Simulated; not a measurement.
Geometry (Å), basis def2-TZVPD:
```xyz
9

C     -0.01154    -0.76557     0.93697
C     -0.00055     0.59711     0.84099
C     -0.00225    -0.80264    -0.63845
C      0.00982     0.75689    -0.66431
H      0.00073     1.37850     1.61112
H     -0.88855    -1.26186    -1.10166
H      0.88250    -1.27539    -1.09089
H      0.90183     1.21523    -1.12950
H     -0.86937     1.22876    -1.14027
```

Output of a run of the program:

```
WARN dft: RAYON_NUM_THREADS=4 ignored (pool sized by the plan → 4); use --threads N
Functional definition: BHLYP
integrals: 0.08 GiB planned
1171 factors; their error is unknown
mean field: 0.99 GiB planned
mean field evaluation 1: about -4222.2482 eV, gradient 3.1e1 eV
mean field evaluation 2: about -4221.4924 eV, gradient 3.5e1 eV
mean field evaluation 4: about -4224.9013 eV, gradient 2.4e0 eV
mean field evaluation 8: about -4224.9211 eV, gradient 8.0e-2 eV
mean field evaluation 16: about -4224.9212 eV, gradient 1.5e-5 eV
mean field -4224.92116057 eV, -155.2629888964 hartree, gradient 1.6e-5 eV, S^2 0.000000; 0 other end points of the search recorded, 0 dependent functions left out
the calculation of the forces begins
reference -4224.92135051 eV, -155.2629958766 hartree; 15, 15 occupied and 178, 178 virtual orbitals, 1171 factors
Total energy: -4224.92135051 eV, -155.2629958766 hartree
Atom 0 at    -0.011542    -0.765567     0.936971 Å, force     0.008470     0.704646    -0.508230 eV/Å
Atom 1 at    -0.000552     0.597114     0.840989 Å, force    -0.002760    -0.313862     0.059784 eV/Å
Atom 2 at    -0.002249    -0.802644    -0.638449 Å, force    -0.000291     0.031892     0.087934 eV/Å
Atom 3 at     0.009818     0.756891    -0.664311 Å, force    -0.001017    -0.120092     0.016459 eV/Å
Atom 4 at     0.000735     1.378499     1.611120 Å, force    -0.000590    -0.249231    -0.216031 eV/Å
Atom 5 at    -0.888553    -1.261864    -1.101656 Å, force     0.215704     0.114249     0.127710 eV/Å
Atom 6 at     0.882503    -1.275389    -1.090892 Å, force    -0.215470     0.117542     0.125090 eV/Å
Atom 7 at     0.901830     1.215234    -1.129505 Å, force    -0.226387    -0.140858     0.152278 eV/Å
Atom 8 at    -0.869370     1.228761    -1.140271 Å, force     0.222342    -0.144285     0.155006 eV/Å
Dipole moment:     0.009747     0.587184    -0.865781 e Å
```

**Question.** Write an input that produces this run.

**Answer.** One answer among several that fit: 
Input:
```yaml
crystal:
  periodic: [false, false, false]
  atoms:
    - {symbol: C, position_ang: [-0.01154166, -0.76556749, 0.93697059]}
    - {symbol: C, position_ang: [-0.00055164, 0.59711357, 0.84098915]}
    - {symbol: C, position_ang: [-0.00224906, -0.80264408, -0.63844868]}
    - {symbol: C, position_ang: [0.00981811, 0.75689114, -0.66431055]}
    - {symbol: H, position_ang: [0.00073468, 1.37849926, 1.61112035]}
    - {symbol: H, position_ang: [-0.88855296, -1.26186408, -1.10165642]}
    - {symbol: H, position_ang: [0.88250307, -1.27538941, -1.09089155]}
    - {symbol: H, position_ang: [0.90183037, 1.21523446, -1.12950488]}
    - {symbol: H, position_ang: [-0.86936967, 1.22876090, -1.14027063]}
basis:
  gaussian:
    orbitals: def2-TZVPD
hamiltonian:
  xc: {name: BHLYP}
total_charge: -1
output: {forces: true}
```
